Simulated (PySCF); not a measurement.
Gas-phase reaction: CHF + 3 CHF3 ⇌ 2 CH2F + 2 CF4

Energies from PySCF (xtb for GFN2), thermal terms from the rigid-rotor harmonic-oscillator model, ideal gas at 1 bar. † marks an energy on the PBE0/def2-TZVP geometry and frequencies; other levels use their own. CCSD(T) freezes the core. 6-31G* has spherical d functions here. Open shells (unrestricted): CH2F (multiplicity 2); the rest are closed-shell singlets. GFN2 has no spin-polarisation term. B3LYP is the form with VWN-RPA correlation. CHF, CH2F: computed as isolated molecules; such fragments, hydroxides, amides, oligomers or adducts are transient or little studied in the gas. CCSD(T) isn't extrapolated to the basis-set limit; its ΔH°(298 K) is -11.6 kJ in def2-SVP and 15.1 kJ in def2-TZVPP. The harmonic model lacks anharmonicity and excited electronic states, which grow with temperature; levels with a mode under 35 cm⁻¹ are left out.

```csv
level,"ΔE electronic, kJ","ΔH°(298 K), kJ","ΔS°(298 K), J/K","ΔG°(2000 K), kJ"
B3LYP/6-31G*,-12,-23,-8,-29
B3LYP/def2-TZVP†,11,0,-7,-10
CCSD(T)/def2-TZVPP†,26,15,-7,5
GFN2-xTB,57,49,0,24
HF/def2-TZVP†,-57,-68,-7,-78
M06-2X/def2-TZVP†,16,5,-7,-5
PBE/def2-TZVP†,4,-7,-7,-17
PBE0/def2-QZVP†,-14,-25,-7,-35
PBE0/def2-TZVP,-14,-24,-7,-35
ωB97X-V/def2-TZVP†,17,6,-7,-4
```
ΔH° is lowest at HF/def2-TZVP† and highest at GFN2-xTB. No reference value is set beside these.
